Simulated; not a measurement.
System: selenium atom, Se, net charge 0, triplet state.

Wanted: singlet-triplet gap (E(singlet) - E(triplet); the singlet is one closed-shell determinant, which may describe it poorly; each state is the SCF solution reached for its spin; for the singlet the Hartree-Fock reference is unstable and T1 is 0.011), in kcal/mol. Cores are frozen in the correlated levels unless marked. UHF or UKS for open shells. No spin-orbit coupling. The frozen core is the preceding noble-gas configuration, with the filled d and f shells of earlier blocks. Non-relativistic. Basis-set limits of correlation are two-point, X^-3; Hartree-Fock from the larger set.

| level | program | singlet-triplet gap (kcal/mol) |
|---|---|---|
| PBE/def2-TZVPD | unnamed code | 36.6 |
| CAM-B3LYP/def2-TZVPD | unnamed code | 34.8 |
| wB97X-V/def2-TZVPD | unnamed code | … |
| CCSD(T)/CBS(aug-cc-pVTZ,aug-cc-pVQZ) | unnamed code | … |

Question: Some entries are withheld; supply them.

Answer: 
- wB97X-V/def2-TZVPD, singlet-triplet gap (kcal/mol): 32.3
- CCSD(T)/CBS(aug-cc-pVTZ,aug-cc-pVQZ), singlet-triplet gap (kcal/mol): 27.2

The program is a quantum-chemistry and plane-wave code.
